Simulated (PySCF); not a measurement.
Molfile (atoms numbered from 1):
```
C4H7N
     RDKit          3D

 12 11  0  0  0  0  0  0  0  0999 V2000
    2.1724   -1.0008   -0.5512 C   0  0  0  0  0  0  0  0  0  0  0  0
    1.4240   -0.1730   -0.0791 C   0  0  0  0  0  0  0  0  0  0  0  0
    0.4918    0.8015    0.4758 C   0  0  0  0  0  0  0  0  0  0  0  0
   -0.9545    0.5454    0.0513 C   0  0  0  0  0  0  0  0  0  0  0  0
   -1.4167   -0.7202    0.5754 N   0  0  0  0  0  0  0  0  0  0  0  0
    2.8452   -1.7279   -0.9666 H   0  0  0  0  0  0  0  0  0  0  0  0
    0.5481    0.7670    1.5767 H   0  0  0  0  0  0  0  0  0  0  0  0
    0.7983    1.8138    0.1641 H   0  0  0  0  0  0  0  0  0  0  0  0
   -1.5779    1.3530    0.4700 H   0  0  0  0  0  0  0  0  0  0  0  0
   -1.0116    0.6424   -1.0540 H   0  0  0  0  0  0  0  0  0  0  0  0
   -2.3674   -0.9097    0.2677 H   0  0  0  0  0  0  0  0  0  0  0  0
   -0.8363   -1.4742    0.2093 H   0  0  0  0  0  0  0  0  0  0  0  0
  1  2  3  0
  2  3  1  0
  3  4  1  0
  4  5  1  0
  1  6  1  0
  3  7  1  0
  3  8  1  0
  4  9  1  0
  4 10  1  0
  5 11  1  0
  5 12  1  0
M  END
```

Theory: shielding tensors at CAM-B3LYP/pcSseg-2 (GIAO), couplings computed with B3LYP/pcJ-1 (spin–dipole term only in couplings to heteroatoms), structure optimised with PBE0-D3(BJ)/def2-SVP, in PySCF 2.14.0 with density-fitted response routines (single conformer, relativity neglected, no solvent, rapidly exchanging positions averaged).

References, each an isolated molecule treated in the same way: ¹H against TMS.

The spectrum was simulated from the full spin Hamiltonian at 700 MHz with 1.2 Hz Lorentzian lines, from shifts rounded to 0.01 ppm and J to 0.1 Hz, couplings under 1 Hz left out. Exchangeable protons (2H) are left uncoupled and out of the list.

Task: List the maxima of its ¹H spectrum with integrals.

Result: 
Maxima in ppm (height), grouped by integral:
2H: 2.810 (48), 2.800 (100), 2.790 (53)
2H: 2.353 (27), 2.347 (29), 2.343 (52), 2.337 (53), 2.333 (27), 2.327 (25)
1H: 1.766 (27), 1.760 (51), 1.754 (26)

Task: Summarise it as multiplets with assignments.

Result: ¹H NMR (700 MHz, computed): δ 2.80 (t, J = 7.0 Hz, 2H, H9/H10), 2.34 (td, J = 7.0, 4.1 Hz, 2H, H7/H8), 1.76 (t, J = 4.1 Hz, 1H, H6), 0.91 (br s, 2H, H11/H12). These are first-order names; overlap and second-order distortion can hide them in the list.

OH and NH positions are those of a molecule without intermolecular hydrogen bonds; in solution they move with solvent, concentration and temperature, and exchange usually removes their couplings. Splittings below 1 Hz are ignored in the labels, and close J values are merged. Unscaled 3J(H,H) at this level run about 10 % above measured values. Couplings to exchangeable protons are dropped. Chain 3J(H,H) values assume equally populated staggered rotamers: (2 J gauche + J anti)/3.

Wall-clock times with 12 atoms in the input: B3LYP/pcJ-1 indirect spin-spin coupling, 24 s; CAM-B3LYP/pcSseg-2 NMR shielding, 50 s. They ran on one thread of Intel Xeon Platinum 8488C. This isn't a like-for-like benchmark. The hosts were shared with other jobs, which can slow a run.
